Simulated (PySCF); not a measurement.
**Field gradients at the hydrogen positions**

Compound: C4H9PS.
Cartesian coordinates in Å at the GFN2-xTB level; atoms count from 1:
```xyz
15
C4H9PS angstrom
C     -1.664   -0.471    0.307
C     -0.494   -0.273   -0.640
C      0.810   -0.957   -0.171
C      1.448    0.249    0.546
P      0.308    1.400   -0.362
S     -0.551    2.936    0.422
H     -1.998   -1.507    0.295
H     -2.496    0.168    0.014
H     -1.379   -0.205    1.324
H     -0.786   -0.508   -1.665
H      0.643   -1.819    0.472
H      1.414   -1.270   -1.021
H      2.519    0.381    0.408
H      1.225    0.269    1.614
H      0.996    1.614   -1.565
```

Level: PBE0/pcSseg-1 (PySCF, non-relativistic); Q(2H) = 0.00286 b; rigid geometry, the same for H and D, with no vibrational averaging.

Problem. Rank these positions by the coupling χzz of a deuteron there, largest first.
A. H10 (methine hydrogen)
B. H7 (methyl hydrogen)
C. H15 (P–H hydrogen)

Solution. B (211 kHz), A (206 kHz), C (124 kHz).

Problem. Give the electric field gradient Vzz (the principal value of largest size), its asymmetry and the 2H coupling at each hydrogen.

Solution. 
| atom | bonded to | bond length (Å) | Vzz (au) | η | χzz (kHz) |
| --- | --- | --- | --- | --- | --- |
| H7 | C1 | 1.089 | 0.3135 | 0.02 | 211 |
| H8 | C1 | 1.089 | 0.3097 | 0.03 | 208 |
| H9 | C1 | 1.090 | 0.3077 | 0.05 | 207 |
| H10 | C2 | 1.092 | 0.3065 | 0.02 | 206 |
| H11 | C3 | 1.089 | 0.3104 | 0.00 | 209 |
| H12 | C3 | 1.089 | 0.3086 | 0.01 | 207 |
| H13 | C4 | 1.088 | 0.3156 | 0.01 | 212 |
| H14 | C4 | 1.092 | 0.3061 | 0.02 | 206 |
| H15 | P5 | 1.402 | 0.1851 | 0.02 | 124 |

Problem. Average by the element that carries the hydrogen.

Solution. on C: 208 kHz over 8 positions, mean bond length 1.090 Å; on P: 124 kHz over 1 position, mean bond length 1.402 Å.

Problem. A static deuteron (I = 1) shows a doublet split by (3/2)χ, (3/4)χ(1 + η) and (3/4)χ(1 − η) with the field along z, y and x of the gradient. What are these for H7?

Solution. With |χ| = 210.7 kHz and η = 0.020: 316, 161 and 155 kHz, to first order and without motion.

Isolated species at its GFN2-xTB geometry (one conformer only). GFN2-xTB bond lengths can be off by several hundredths of an ångström, more for odd bonds, and the gradients follow them. With so small a basis the couplings can be 20 % off.

These values come from a run that also computed NMR shieldings. Cost: about 60 s of CPU time on one thread; the machine was shared, so the figure is rough.
